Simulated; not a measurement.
Isolated molecules relaxed with PBE0-D4/def2-TZVP; ΔE leaves out vibrations. CCSD(T)/CBS adds triple-zeta CCSD(T) − MP2 to the extrapolated MP2 energy (def2 sets, frozen cores). This one scheme is used for every species. DFT in def2-TZVPP. One conformer a species, not always the lowest.

Reaction (formal hydrolysis of a C–N bond): `N#COCN` + H₂O → `N#COCO` + NH₃

`N#COCN`:

Cartesian coordinates in Å:
```
N 2.323 0.043 1.961
C 1.531 -0.307 1.196
O 0.657 -0.700 0.350
C -0.279 0.385 -0.124
N -1.195 -0.112 -1.034
H 0.361 1.148 -0.567
H -0.765 0.763 0.776
H -1.839 -0.789 -0.655
H -0.793 -0.431 -1.902
```

H₂O:

Cartesian coordinates in Å:
```
O -0.328 -0.136 -0.159
H 0.514 -0.589 -0.082
H -0.186 0.725 0.241
```

`N#COCO`:

```xyz
8

N    -0.376   -2.360   -1.420
C    -0.497   -1.529   -0.627
O    -0.636   -0.619    0.264
C     0.120    0.615   -0.004
O     0.031    1.409    1.090
H    -0.365    1.119   -0.840
H     1.139    0.305   -0.260
H     0.583    1.060    1.797
```

NH₃:

```xyz
4

N     0.274    0.055    0.039
H    -0.233    0.871   -0.282
H     0.132   -0.673   -0.650
H    -0.172   -0.254    0.894
```

Task: Is it downhill or uphill in electronic energy at CCSD(T)/CBS, and by how much? (Best estimate.)

Result: Computed: Uphill: ΔE = +26.4 kJ/mol.

Task: What do these levels give: LDA (SPW92), B97M-V, BHLYP-D4, r2SCAN0, RPA@PBE/def2-TZVPP, MP2/def2-QZVPP? (Best estimate.)

Result: Computed: LDA (SPW92) 27.5, B97M-V 20.6, BHLYP-D4 23.1, r2SCAN0 24.0, RPA@PBE/def2-TZVPP 19.9, MP2/def2-QZVPP 29.2 kJ/mol.

Largest T1 diagnostic among the species: 0.014.

At CCSD(T), def2-SVP lies −6.6 kJ/mol from the extrapolated value and def2-TZVPP −3.4 kJ/mol. Leaving LDA and LC-ωPBE aside and taking each functional with its dispersion term where it has one, the values, not all of them listed here, spread over 6.2 kJ/mol, from B97M-V to revPBE-D4.

Wall times of runs on species here (3 to 9 atoms): revPBE-D4/def2-TZVPP single point (4 runs), 0.2 to 3.6 s each; PBE-D4/def2-TZVPP single point (4 runs), 0.25 to 4.3 s each; CCSD(T)/def2-SVP single point (4 runs), 0.15 to 11 s each; CCSD(T)/def2-QZVPP single point (2 runs), 1.4 to 10 s each; MP2/def2-QZVPP single point (2 runs), 22 to 40 s each; PBE0-D4/def2-TZVP vibrational analysis (4 runs), 0.8 s to 4.3 min each. They ran on 2 threads of various AMD EPYC and Arm Neoverse processors (where recorded). Some hosts were shared, and the program was a development build.
